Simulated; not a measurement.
in.yaml

```yaml
crystal:
  periodic: [false, false, false]
  atoms:
    - {symbol: Ge, position_ang: [0.000000, -0.041029, 0.851607]}
    - {symbol: Si, position_ang: [0.000000, 0.618777, -1.421905]}
    - {symbol: O, position_ang: [0.000000, -0.956801, -1.503152]}
    - {symbol: H, position_ang: [0.000000, 0.902764, 2.107007]}
basis:
  gaussian: {orbitals: cc-pVDZ}
total_charge: 1
magnetization: {spin_polarized: false, initial_magnetization: 4}
correlation: {method: fic_mrcisd_q, electrons: outside_noble_gas, active_space: {window: {electrons: 6, orbitals: 6}, places: [1, 2]}}
scf: {lower_state_search: off}
```

```sh
$ dft run in.yaml --threads 1 --pin off --events-out ev --progress --plain --max-ram 2393MiB
```

Q: One thing in this input was set wrong on purpose, beside settings that are merely unusual. What is the gravest fault, and what does the program do?

A: Two definitions of the active space. How the run ends: refused.
```
Error: invalid value for `correlation.active_space`: name one of window, places and ras
```

Timing: the run behind this (4 atoms in its input) lasted 0.03 s of wall time on one thread of Arm Neoverse V1. The host was shared, and the program was a development build.
